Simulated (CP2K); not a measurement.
**CH6Si (SiMeH3): MNDO**

Aim: the energy change on altering one bond length of CH6Si (SiMeH3) at MNDO, from 2 runs. 

The results are computed with CP2K 2026.2.

2 further runs of the same task are left out: 2 set aside as unsound or not needed.

### Step 1. Starting point

The species is CH6Si (8 atoms), meant as a singlet with charge 0. As SMILES, `[H][Si]([H])([H])C`. Geometry: relaxed at GFN2-xTB.

Bond lengths: Si1–C2 1.895 Å, C2–H3 1.086 Å, C2–H4 1.087 Å, C2–H5 1.087 Å, Si1–H6 1.465 Å, Si1–H7 1.465 Å, Si1–H8 1.465 Å. Some angles: Si1–C2–H3 111.3°, Si1–C2–H4 111.3°, Si1–C2–H5 111.3°, C2–Si1–H6 109.6°, C2–Si1–H7 109.6°, C2–Si1–H8 109.6°, H3–C2–H4 107.5°, H3–C2–H5 107.6°, H4–C2–H5 107.6°, H6–Si1–H7 109.4°.

### Step 2. The energy at MNDO

molecule.xyz reads:

```xyz
8

Si    -0.001940     0.003040    -0.911630
C      0.002260    -0.003450     0.983790
H     -1.007880     0.045000     1.380680
H      0.551160     0.846440     1.380230
H      0.466040    -0.905320     1.373720
H      1.377200    -0.025270    -1.405730
H     -0.667430     1.214970    -1.396360
H     -0.719410    -1.175410    -1.404700
```

molecule.inp reads:

```
&FORCE_EVAL
 METHOD QS
 &DFT
  ! Quickstep
  &QS
   METHOD MNDO
   EPS_DEFAULT 1.0E-10
   &SE
    &COULOMB
     CUTOFF [angstrom] 50
     RC_RANGE [angstrom] 0
    &END COULOMB
    &EXCHANGE
     CUTOFF [angstrom] 50
     RC_RANGE [angstrom] 0
    &END EXCHANGE
   &END SE
  &END QS
  &POISSON
   PERIODIC NONE
   POISSON_SOLVER ANALYTIC
  &END POISSON
  &SCF
   SCF_GUESS ATOMIC
   EPS_SCF 1.0E-06
   MAX_SCF 150
   ADDED_MOS 8
   &DIAGONALIZATION
    ALGORITHM STANDARD
   &END DIAGONALIZATION
   &MIXING
    METHOD DIRECT_P_MIXING
    ALPHA 0.4
   &END MIXING
  &END SCF
  &PRINT
   &MOMENTS
    PERIODIC F
    REFERENCE COM
    MAX_MOMENT 1
   &END MOMENTS
   &MO ON
    ENERGIES T
    OCCUPATION_NUMBERS T
    NDIGITS 6
    &EACH
     QS_SCF 0
    &END EACH
    ADD_LAST NUMERIC
   &END MO
   &HIRSHFELD OFF
   &END HIRSHFELD
  &END PRINT
 &END DFT
 &SUBSYS
  ! box in angstrom
  &CELL
   ABC 14.4 14.4 14.8
   PERIODIC NONE
  &END CELL
  &TOPOLOGY
   COORD_FILE_NAME molecule.xyz
   COORD_FILE_FORMAT XYZ
   &CENTER_COORDINATES
   &END CENTER_COORDINATES
  &END TOPOLOGY
 &END SUBSYS
&END FORCE_EVAL

&GLOBAL
 PROJECT molecule
 RUN_TYPE ENERGY
 PRINT_LEVEL MEDIUM
&END GLOBAL
```

On the command line:

```console
$ OMP_NUM_THREADS=1 cp2k.psmp molecule.inp > molecule.out
```

The log of the run:

```text
CP2K| version string:                                       CP2K version 2026.2
[...]
 GLOBAL| Method name                                                        CP2K
[...]
 GLOBAL| Run type                                                         ENERGY
[...]
 *** WARNING in qs_environment.F:2210 :: More added MOs requested than     ***
 *** available. The full set of unoccupied MOs will be used. Use           ***
 *** 'ADDED_MOS -1' to always use all available MOs and to get rid of this ***
[...]
                             - Atoms:                                          8
[...]
                             - Spherical basis functions:                     14
[...]
 Number of electrons:                                                         14
[...]
     1 P_Mix/Diag. 0.40E+00    0.0     0.80781241        -7.3187428964 -7.32E+00
[...]
    16 DIIS/Diag.  0.62E-07    0.0     0.00000055       -11.0511458130 -1.42E-12
  *** SCF run converged in    16 steps ***
  Core-core repulsion energy [eV]:                            514.29731612742535
  Core Hamiltonian energy [eV]:                              -412.91338682310322
  Two-electron integral energy [eV]:                         -804.20180015252640
  Electronic energy [eV]:                                    -815.01428689936654
  Total energy [eV]:                                         -300.71697077194108
  Atomic reference energy [eV]:                               300.44454835288241
  Heat of formation [kcal/mol]:                                -6.28221072292268
[...]
 SE_DIPOLE| Moment [Debye]         -0.00124442       0.00069598      -0.07070981
 SE_DIPOLE| Derivative [a.u.]       0.00000000       0.00000000       0.00000000
 ENERGY| Total FORCE_EVAL ( QS ) energy [hartree]            -11.051145812986151
[...]
```

It took 0.22 s on 1 thread of Arm Neoverse V2, shared host.

### Step 3. The distorted shape at the same level

molecule.xyz reads:

```xyz
8

Si    -1.381076     0.031350    -0.417531
C     -1.376876     0.024860     1.477889
H     -2.387016     0.073310     1.874779
H     -0.827976     0.874750     1.874329
H     -0.913096    -0.877010     1.867819
H      1.377200    -0.025270    -1.405730
H     -2.046566     1.243280    -0.902261
H     -2.098546    -1.147100    -0.910601
```

run.inp reads:

```
&GLOBAL
    PROJECT_NAME run
    RUN_TYPE ENERGY
    PRINT_LEVEL MEDIUM
&END GLOBAL

&FORCE_EVAL
    METHOD QUICKSTEP
    &DFT
        CHARGE 0
        MULTIPLICITY 1
        # Quickstep
        &QS
            METHOD MNDO
            EPS_DEFAULT 1.0E-10
            &SE
                &COULOMB
                    CUTOFF [angstrom] 50
                    RC_RANGE [angstrom] 0
                &END COULOMB
                &EXCHANGE
                    CUTOFF [angstrom] 50
                    RC_RANGE [angstrom] 0
                &END EXCHANGE
            &END SE
        &END QS
        &POISSON
            PERIODIC NONE
            POISSON_SOLVER ANALYTIC
        &END POISSON
        # self-consistent field
        &SCF
            SCF_GUESS ATOMIC
            EPS_SCF 1.0E-06
            MAX_SCF 150
            ADDED_MOS 8
            &DIAGONALIZATION
                ALGORITHM STANDARD
            &END DIAGONALIZATION
            &MIXING
                METHOD DIRECT_P_MIXING
                ALPHA 0.4
            &END MIXING
        &END SCF
        &PRINT
            &MOMENTS
                PERIODIC F
                REFERENCE COM
                MAX_MOMENT 1
            &END MOMENTS
            &MO ON
                ENERGIES T
                OCCUPATION_NUMBERS T
                NDIGITS 6
                &EACH
                    QS_SCF 0
                &END EACH
                ADD_LAST NUMERIC
            &END MO
            &HIRSHFELD OFF
            &END HIRSHFELD
        &END PRINT
    &END DFT
    &SUBSYS
        # box in angstrom
        &CELL
            ABC [angstrom] 15.8 14.4 15.3
            PERIODIC NONE
        &END CELL
        &TOPOLOGY
            COORD_FILE_NAME molecule.xyz
            COORD_FILE_FORMAT XYZ
            &CENTER_COORDINATES
            &END CENTER_COORDINATES
        &END TOPOLOGY
    &END SUBSYS
&END FORCE_EVAL
```

On the command line:

```console
$ OMP_NUM_THREADS=1 cp2k.psmp -i run.inp > run.out 2>&1
```

The log of the run:

```text
CP2K| version string:                                       CP2K version 2026.2
[...]
 GLOBAL| Method name                                                        CP2K
[...]
 GLOBAL| Run type                                                         ENERGY
[...]
 *** WARNING in qs_environment.F:2210 :: More added MOs requested than     ***
 *** available. The full set of unoccupied MOs will be used. Use           ***
 *** 'ADDED_MOS -1' to always use all available MOs and to get rid of this ***
[...]
                             - Atoms:                                          8
[...]
                             - Spherical basis functions:                     14
[...]
 Number of electrons:                                                         14
[...]
     1 P_Mix/Diag. 0.40E+00    0.0     0.85472797        -7.3894533059 -7.39E+00
[...]
    16 DIIS/Diag.  0.19E-06    0.0     0.00000045       -10.8624992641 -3.35E-11
  *** SCF run converged in    16 steps ***
  Core-core repulsion energy [eV]:                            489.05558931344297
  Core Hamiltonian energy [eV]:                              -411.48363426377279
  Two-electron integral energy [eV]:                         -746.31118433242682
  Electronic energy [eV]:                                    -784.63922642998625
  Total energy [eV]:                                         -295.58363711654323
  Atomic reference energy [eV]:                               300.44454835288241
  Heat of formation [kcal/mol]:                               112.09528495350236
[...]
 SE_DIPOLE| Moment [Debye]          2.70582730      -0.05532313      -1.08563407
 SE_DIPOLE| Derivative [a.u.]       0.00000000       0.00000000       0.00000000
 ENERGY| Total FORCE_EVAL ( QS ) energy [hartree]            -10.862499264083752
[...]
```

Wall time 0.22 s (1 thread of Arm Neoverse V2, shared host).

### Step 4. What came out

At MNDO:

| quantity | value |
| --- | --- |
| first shape: total energy | -11.05115 Eh |
| first shape: dipole moment | 0.07 D |
| first shape: HOMO energy | -11.21 eV |
| first shape: LUMO energy | 2.18 eV |
| first shape: HOMO–LUMO gap | 13.39 eV |
| first shape: heat of formation | -6.3 kcal/mol |
| distorted shape: total energy | -10.86250 Eh |
| distorted shape: dipole moment | 2.92 D |
| distorted shape: HOMO energy | -7.45 eV |
| distorted shape: LUMO energy | -1.36 eV |
| distorted shape: HOMO–LUMO gap | 6.10 eV |
| distorted shape: heat of formation | 112.1 kcal/mol |
| energy change with the Si1–H6 bond stretched from 1.465 to 2.930 Å | 5.133 eV |

What this shows: One bond (distorted shape) is far stretched, which a spin-restricted single reference describes badly. With the Si1–H6 bond stretched from 1.465 to 2.930 Å the energy rises by 5.13 eV (118 kcal/mol). The first shape isn't relaxed at this level, so the change isn't measured from a minimum. A restricted reference can't describe the breaking bond well at this length.
